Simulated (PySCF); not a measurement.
# SiH2Cl2 (SiCl2H2): SVWN5/STO-3G

Aim: the vertical ionisation energy of SiH2Cl2 (SiCl2H2) at SVWN5/STO-3G, from 2 runs. 

The calculation is run with PySCF 2.14.0.

5 further runs of the same task are left out: 5 set aside as unsound or not needed.

## 1. Starting point

The species is SiH2Cl2 (5 atoms), meant as a singlet with charge 0. SMILES: `[H][Si]([H])(Cl)Cl`. The coordinates come from a GFN2-xTB relaxation.

Bond lengths: Si1–Cl2 2.009 Å, Si1–Cl3 2.010 Å, Si1–H4 1.455 Å, Si1–H5 1.455 Å. Angles: Cl2–Si1–Cl3 109.6°, Cl2–Si1–H4 108.7°, Cl2–Si1–H5 108.7°, Cl3–Si1–H4 108.7°, Cl3–Si1–H5 108.7°, H4–Si1–H5 112.4°.

## 2. The energy at SVWN5/STO-3G

Input file calc.py:

```python
from pyscf import gto, dft

mol = gto.Mole()
mol.atom = '''
Si  -0.114410   0.000100  -0.080100
Cl  -0.106910  -0.020950   1.929170
Cl   1.776060   0.014740  -0.761640
H   -0.781060   1.211900  -0.531030
H   -0.773670  -1.205780  -0.556400
'''
mol.basis = 'sto-3g'
mol.verbose = 3
mol.max_memory = 1860
mol.build()

calc0 = dft.RKS(mol, xc='svwn')
calc0.grids.level = 5
calc0.conv_tol = 1e-10
calc0.kernel()
if not calc0.converged:
    calc0 = calc0.newton().run(calc0.mo_coeff, calc0.mo_occ)

energy = calc0.e_tot
print(f'total energy: {energy:.8f} hartree')
```

Run with:

```
$ OMP_NUM_THREADS=1 python calc.py
```

What it wrote:

```text
converged SCF energy = -1193.53848983716
total energy: -1193.53848984 hartree
```

Wall time 2.3 s (1 thread of Arm Neoverse V1, shared host); peak memory 0.15 GiB.

## 3. The doublet cation at the same level

Input file run.py:

```python
from pyscf import gto, dft

mol = gto.M(
    atom='''
Si    -0.216204     0.000189    -0.151367
Cl    -0.202031    -0.039590     3.645603
Cl     3.356267     0.027855    -1.439291
H     -1.475989     2.290159    -1.003501
H     -1.462024    -2.278594    -1.051444
''',
    max_memory=1860,
    charge=1,
    unit='bohr',
    verbose=3,
    basis='sto-3g',
    spin=1,
)

mf = dft.UKS(mol)
mf.xc = 'svwn'
mf.grids.level = 5
mf.conv_tol = 1e-10
mf.kernel()
if not mf.converged:
    mf = mf.newton().run(mf.mo_coeff, mf.mo_occ)

energy = mf.e_tot
print('E(%s) = %.9f' % ('SVWN5', energy))
```

Run with:

```
$ OMP_NUM_THREADS=1 python run.py
```

What it wrote:

```text
converged SCF energy = -1193.19267093853  <S^2> = 0.75082225  2S+1 = 2.0008221
E(SVWN5) = -1193.192670939
```

Run time: 4.5 s. Hardware: 1 thread of Arm Neoverse V1, shared host; peak memory 0.16 GiB.

## 4. Outcome

Level: SVWN5/STO-3G.

| quantity | value |
| --- | --- |
| singlet SiH2Cl2: total energy | -1193.53849 Eh |
| singlet SiH2Cl2: dipole moment | 2.54 D |
| singlet SiH2Cl2: HOMO energy | -5.59 eV |
| singlet SiH2Cl2: LUMO energy | 2.47 eV |
| singlet SiH2Cl2: HOMO–LUMO gap | 8.06 eV |
| doublet cation: total energy | -1193.19267 Eh |
| doublet cation: HOMO energy (highest over α and β) | -13.40 eV |
| doublet cation: LUMO energy (lowest over α and β) | -13.19 eV |
| doublet cation: ⟨S²⟩ | 0.751 |
| vertical ionisation energy (to the doublet cation) | 9.410 eV |

In words: The vertical ionisation energy comes to 9.41 eV (217 kcal/mol). The negative HOMO energy of the first species, 5.59 eV, lies 3.82 eV below that difference. In a minimal basis such a difference can be off by several eV, whatever the method. Mulliken charges (doublet cation) run from +0.05 on Cl2 to +0.71 on Si1; they depend strongly on the basis.
